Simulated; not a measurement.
Input (B3LYP-D3(BJ)/def2-TZVP):

Input:
```yaml
crystal:
  periodic: [false, false, false]
  atoms:
    - {symbol: C, position_ang: [1.24610111, 0.04552624, 0.10825912]}
    - {symbol: C, position_ang: [-0.05459498, 0.40994238, -0.14301847]}
    - {symbol: H, position_ang: [1.50732205, -0.94236955, 0.46979743]}
    - {symbol: H, position_ang: [2.07368087, 0.72970695, -0.04981675]}
    - {symbol: H, position_ang: [-0.18907580, 1.43812651, -0.50830306]}
    - {symbol: C, position_ang: [-1.21256674, -0.31685346, -0.00674467]}
    - {symbol: H, position_ang: [-1.21020036, -1.34174217, 0.34618270]}
    - {symbol: H, position_ang: [-2.18479276, 0.10428766, -0.24304201]}
basis:
  gaussian:
    orbitals: def2-TZVP
hamiltonian:
  xc: b3lyp
  dispersion: d3bj
total_charge: -1
relax: {f_tol: 0.002, max_steps: 150}
```

Output:

```
Functional definition: B3LYP
integrals: 0.03 GiB planned
760 factors; their error is unknown
mean field: 0.37 GiB planned
mean field evaluation 1: about -3187.4760 eV, gradient 4.4e1 eV
mean field evaluation 2: about -3182.9328 eV, gradient 5.9e1 eV
mean field evaluation 4: about -3192.4020 eV, gradient 2.9e0 eV
mean field evaluation 8: about -3192.4037 eV, gradient 4.0e-2 eV
mean field -3192.40372984 eV, -117.3186731826 hartree, gradient 2.2e-5 eV, S^2 0.000000; 0 other end points of the search recorded, 0 dependent functions left out
the calculation of the forces begins
reference -3192.40397204 eV, -117.3186820835 hartree; 12, 12 occupied and 111, 111 virtual orbitals, 760 factors
relax step   1: F+E_penalty+E_count = -3192.59994485 eV  Δ(F+E_penalty+E_count) = +0.000e0 eV  max|allowed force component| = 9.264e-1 eV/Å  Δτ_max = 0.0000 Å  (26 SCF iters, accepted)
these checks for a lower state are left out or cut short: starts, cluster_reference, orbital_swaps, neighbouring_geometries, increment
integrals: 0.03 GiB planned
760 factors; their error is unknown
mean field: 0.37 GiB planned
mean field evaluation 16: about -3192.4345 eV, gradient 1.6e0 eV
mean field -3192.42463390 eV, -117.3194413928 hartree, gradient 5.8e-6 eV, S^2 0.000000; 0 other end points of the search recorded, 0 dependent functions left out
the calculation of the forces begins
reference -3192.42487656 eV, -117.3194503103 hartree; 12, 12 occupied and 111, 111 virtual orbitals, 760 factors
relax step   2: F+E_penalty+E_count = -3192.61985196 eV  Δ(F+E_penalty+E_count) = -1.991e-2 eV  max|allowed force component| = 2.904e-1 eV/Å  Δτ_max = 0.0281 Å  (31 SCF iters, accepted)
these checks for a lower state are left out or cut short: starts, cluster_reference, orbital_swaps, neighbouring_geometries, increment
integrals: 0.03 GiB planned
760 factors; their error is unknown
mean field: 0.37 GiB planned
mean field -3192.42841257 eV, -117.3195802563 hartree, gradient 2.7e-5 eV, S^2 0.000000; 0 other end points of the search recorded, 0 dependent functions left out
the calculation of the forces begins
reference -3192.42865493 eV, -117.3195891630 hartree; 12, 12 occupied and 111, 111 virtual orbitals, 760 factors
relax step   3: F+E_penalty+E_count = -3192.62314527 eV  Δ(F+E_penalty+E_count) = -3.293e-3 eV  max|allowed force component| = 2.422e-2 eV/Å  Δτ_max = 0.0197 Å  (30 SCF iters, accepted)
these checks for a lower state are left out or cut short: starts, cluster_reference, orbital_swaps, neighbouring_geometries, increment
integrals: 0.03 GiB planned
760 factors; their error is unknown
mean field: 0.37 GiB planned
mean field evaluation 32: about -3192.4284 eV, gradient 4.1e-1 eV
mean field -3192.42862494 eV, -117.3195880607 hartree, gradient 5.4e-6 eV, S^2 0.000000; 0 other end points of the search recorded, 0 dependent functions left out
the calculation of the forces begins
reference -3192.42886707 eV, -117.3195969588 hartree; 12, 12 occupied and 111, 111 virtual orbitals, 760 factors
relax step   4: F+E_penalty+E_count = -3192.62332196 eV  Δ(F+E_penalty+E_count) = -1.767e-4 eV  max|allowed force component| = 5.087e-3 eV/Å  Δτ_max = 0.0057 Å  (31 SCF iters, accepted)
these checks for a lower state are left out or cut short: starts, cluster_reference, orbital_swaps, neighbouring_geometries, increment
integrals: 0.03 GiB planned
760 factors; their error is unknown
mean field: 0.37 GiB planned
mean field -3192.42863480 eV, -117.3195884230 hartree, gradient 5.4e-6 eV, S^2 0.000000; 0 other end points of the search recorded, 0 dependent functions left out
the calculation of the forces begins
reference -3192.42887691 eV, -117.3195973206 hartree; 12, 12 occupied and 111, 111 virtual orbitals, 760 factors
relax step   5: F+E_penalty+E_count = -3192.62332389 eV  Δ(F+E_penalty+E_count) = -1.929e-6 eV  max|allowed force component| = 3.017e-4 eV/Å  Δτ_max = 0.0006 Å  (31 SCF iters, accepted)
integrals: 0.03 GiB planned
760 factors; their error is unknown
mean field: 0.37 GiB planned
mean field evaluation 64: about -3192.4286 eV, gradient 1.6e-5 eV
mean field -3192.42863480 eV, -117.3195884230 hartree, gradient 6.0e-6 eV, S^2 0.000000; 1 other end points of the search recorded, 0 dependent functions left out
the calculation of the forces begins
reference -3192.42887691 eV, -117.3195973206 hartree; 12, 12 occupied and 111, 111 virtual orbitals, 760 factors
Total energy: -3192.62356600 eV, -117.3267520127 hartree
Atom 0 at     1.274951     0.046971     0.108841 Å, force     0.000302    -0.000117    -0.000038 eV/Å
Atom 1 at    -0.051145     0.383799    -0.134032 Å, force    -0.000013     0.000072    -0.000235 eV/Å
Atom 2 at     1.560624    -0.936504     0.473197 Å, force     0.000053     0.000259    -0.000006 eV/Å
Atom 3 at     2.071770     0.761964    -0.059802 Å, force    -0.000229    -0.000194     0.000053 eV/Å
Atom 4 at    -0.185322     1.409694    -0.498535 Å, force    -0.000018     0.000046     0.000178 eV/Å
Atom 5 at    -1.240752    -0.322927    -0.006181 Å, force    -0.000246    -0.000160     0.000056 eV/Å
Atom 6 at    -1.263233    -1.351674     0.344191 Å, force    -0.000131     0.000237    -0.000015 eV/Å
Atom 7 at    -2.191020     0.135302    -0.254364 Å, force     0.000281    -0.000143     0.000006 eV/Å
Dipole moment:    -0.017018     0.130138    -0.046276 e Å
```
